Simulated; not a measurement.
**Reading a saddle point**

A first-order saddle point of CH$_{7}$NSi, closed shell, PBE0-D4/def2-TZVP, with one imaginary mode of 1551i cm⁻¹:

Si1  (-0.739, 0.170, 0.433)
C2  (0.895, 1.101, 0.577)
H3  (-1.302, -1.362, 0.409)
N4  (-0.488, -1.354, -0.663)
H5  (-1.578, 0.962, -0.524)
H6  (1.621, 0.553, 1.180)
H7  (1.319, 1.275, -0.418)
H8  (0.732, 2.072, 1.053)
H9  (0.228, -2.013, -0.391)
H10  (-0.687, -1.404, -1.657)
(Å)

Program: an electronic-structure code. Basis: def2-TZVPP and def2-QZVPP. Cores are frozen in the correlated methods. Extrapolation: Hartree–Fock as exp(−7.88 √X), correlation as X^−2.97.

(1) Which contacts change along the imaginary mode, and what lies on either side? (Judge from chemistry; the calculation decides.)

(2) Which side is lower, and how far does the saddle lie above each? (To be estimated.)

No T1 diagnostic of these runs exceeds 0.013. The restricted Hartree–Fock reference is unstable towards an unrestricted one at one or more of these structures.

Results:

(1) By the calculation: The step is CH₄Si ([CH3][SiH]) + NH₃ → CH₇NSi ([CH3][SiH2][NH2]), with the molecules in contact on both sides. Shortening one way: Si1–H3, Si1–N4; lengthening the same way: H3–N4.
```
  pair  one side (Å)  saddle (Å)  other side (Å)
Si1–H3          2.56        1.63            1.50
Si1–N4          2.04        1.89            1.72
 H3–N4          1.01        1.35            2.71
```

(2) Computed: The side with Si1–H3, Si1–N4 short is lower by 42.03 kcal/mol; the saddle lies 76.46 kcal/mol above it and 34.43 kcal/mol above the other (CCSD(T) at an estimated basis limit (MP2 extrapolated from triple and quadruple zeta, plus CCSD(T) − MP2 in triple zeta); electronic energies).

Losses and insertions of silylenes and their heavier kin drive the gas-phase chemistry of silicon and germanium vapour deposition.

Labels in which every atom is bracketed show which atoms are joined, not bond orders.

For scale, one of the runs: CCSD(T)/def2-TZVPP, 202 basis functions, launched by `dft run in.yaml --threads 2 --pin off --events-out ev --progress --plain --max-ram 4352MiB`. Hardware: 2 CPU threads, shared host. Wall time 18 s; peak host memory 2.7 GiB.
